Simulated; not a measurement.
## Counterpoise correction, worked out

The pair of HF (SMILES F, atoms 1–2) and C2H4O (SMILES CC=O, atoms 3–9), both closed shells, in one local arrangement (a lower one may exist), relaxed at PBE0-D4/def2-TZVP:

```
atom    x (Å)    y (Å)    z (Å)
  F1   0.8966  -0.8433  -2.2598
  H2   0.9164  -0.0753  -1.7066
  C3  -0.5540  -0.4366   0.6639
  C4   0.1349   0.8551   0.4119
  O5   0.7910   1.1144  -0.5697
  H6  -0.3968  -1.1429  -0.1496
  H7  -1.6230  -0.2457   0.8039
  H8  -0.1909  -0.8532   1.6090
  H9   0.0258   1.6277   1.1970
```

Basis: def2-TZVPPD; cores frozen in the correlated methods.

MP2 total energies in eV:

| system | geometry | basis functions | energy |
| --- | --- | --- | --- |
| pair | pair | all | -6909.07980 |
| HF | as in the pair | all (partner as ghosts) | -2730.36986 |
| C2H4O | as in the pair | all (partner as ghosts) | -4178.31196 |
| HF | as in the pair | its own | -2730.35391 |
| C2H4O | as in the pair | its own | -4178.29177 |
| HF | free (PBE0-D4 minimum) | its own | -2730.37406 |
| C2H4O | free (PBE0-D4 minimum) | its own | -4178.28907 |

Work out the interaction energy with and without the counterpoise correction, the superposition error, and the binding energy from the relaxed fragments.

Without correction: -6909.07980 − (-2730.35391) − (-4178.29177) = -0.43412 eV.
With correction (each fragment in the whole basis): -6909.07980 − (-2730.36986) − (-4178.31196) = -0.39798 eV = -9.18 kcal/mol.
The superposition error is the difference, 0.03614 eV, 8 % of the uncorrected value: each fragment borrows its partner's functions.
Deformation from the free shapes: 0.02015 eV for HF and -0.00270 eV for C2H4O (a small negative value is possible, since the free shapes are minima of another method).
Binding energy from relaxed fragments: -0.39798 + 0.02015 + (-0.00270) = -0.38053 eV = -8.78 kcal/mol (electronic, without zero-point energy; negative means bound). For comparison, the corrected interaction energy by CCSD(T) at an estimated basis limit (MP2 extrapolated from triple and quadruple zeta, plus CCSD(T) − MP2 in triple zeta) is -0.436 eV.

No T1 diagnostic of these runs exceeds 0.015.

For scale, one of the runs: CCSD(T)/def2-TZVPPD, 239 basis functions, launched by `dft run in.yaml --threads 4 --pin off --events-out ev --progress --plain --max-ram 9574MiB`. Hardware: 4 CPU threads of an Intel Xeon 6975P-C, shared host. Wall time 29 s; peak host memory 5.3 GiB.
